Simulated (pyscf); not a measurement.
Structures and frequencies: ωB97X-D3(BJ)/def2-SVP in PySCF.

Question: PBE/def2-TZVP puts the barrier of SiH₂ (SMILES [SiH2]) [singlet] + HCl (SMILES Cl) → :HSi–Cl (SMILES [SiH]Cl) [singlet] + H₂ (SMILES [H][H]) (four-centre exchange; singlet surface; H–Si, Cl–H broken, Cl–Si, H–H formed) at -11.7 kcal/mol and the reaction energy at -29.3 kcal/mol, from the separated reactants. What do r²SCAN/def2-TZVP, M06-2X/def2-TZVP, ωB97M-D3(BJ)/def2-TZVP give on the same structures?

Answer: r²SCAN: ΔE‡ = -10.3 kcal/mol, ΔE = -29.9 kcal/mol; M06-2X: ΔE‡ = -4.3 kcal/mol, ΔE = -30.1 kcal/mol; ωB97M-D3(BJ): ΔE‡ = -3.4 kcal/mol, ΔE = -27.8 kcal/mol. PBE's barrier lies under all of them, by 1.4 to 8.3 kcal/mol. Its reaction energy lies among theirs. On the reactant side the descent ends in a bound adduct, 10.3 kcal/mol under the separated species and 5.3 kcal/mol under the saddle at ωB97X-D3(BJ)/def2-TZVP. At all four levels the saddle geometry lies under the separated reactants, which points to a path from their complex (located at ωB97X-D3(BJ) alone). These are single points on the ωB97X-D3(BJ) saddle; each level's own saddle may differ in place and height. One saddle was located; it need not be the lowest between these sides.
